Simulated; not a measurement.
**How the band gap of antiferromagnetic (type II) rock-salt NiO moves with the method**

No measured value is used here.

```json
[
 {"level (code)": "LDA", "value (eV)": "0.41 (indirect)"},
 {"level (code)": "PBE", "value (eV)": "0.94 (indirect)"},
 {"level (code)": "PBEsol", "value (eV)": "0.72 (indirect)"},
 {"level (code)": "r²SCAN", "value (eV)": "2.36 (indirect)"},
 {"level (code)": "PBE0", "value (eV)": "…"},
 {"level (code)": "r²SCAN0", "value (eV)": "5.83 (indirect)"},
 {"level (code)": "Hartree–Fock", "value (eV)": "…"}
]
```

Q: Fill in the missing entries.

A: 
- PBE0, value (eV): 5.26 (indirect)
- Hartree–Fock, value (eV): 14.27 (indirect)

Computed values are for a static lattice. Spin-polarised runs: LDA (opposed moments), PBE (opposed moments), PBEsol (opposed moments), r²SCAN (opposed moments), PBE0 (opposed moments), r²SCAN0 (opposed moments), Hartree–Fock (opposed moments). Values are at the measured cell. Cutoffs and k meshes differ between the levels. The program's density-functional and Hartree–Fock values are scalar-relativistic unless marked +SOC, with PAW data made under PBE.
